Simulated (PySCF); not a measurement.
The scaffold ethynyl-X carries different groups X. All species are isolated molecules in the gas phase. One relaxed conformer stands for each flexible species; it need not be the lowest. Strings in code marks are SMILES.

Calculation: PBE-D3(BJ)/def2-TZVP // B3LYP-D3(BJ)/def2-TZVP in PySCF 2.14.0. All candidates: neutral, multiplicity 1. Delta-SCF ions had no search for a lower state. 

| Property | Value |
|---|---|
| HOMO | -5.75 eV |
| dipole moment | 3.46 D |
| vertical ionisation energy (Delta-SCF) | 9.02 eV |

Question: Identify which member has these values.
(A) `C#CC#C`
(B) `C#C[S@@](C)=O`
(C) `C#CC`
(D) `C#C`

Answer: B, `C#C[S@@](C)=O`. The others give `C#C`: -7.17 eV, 0.00 D, 11.42 eV; `C#CC#C`: -6.59 eV, 0.00 D, 9.89 eV; `C#CC`: -6.49 eV, 0.86 D, 10.24 eV
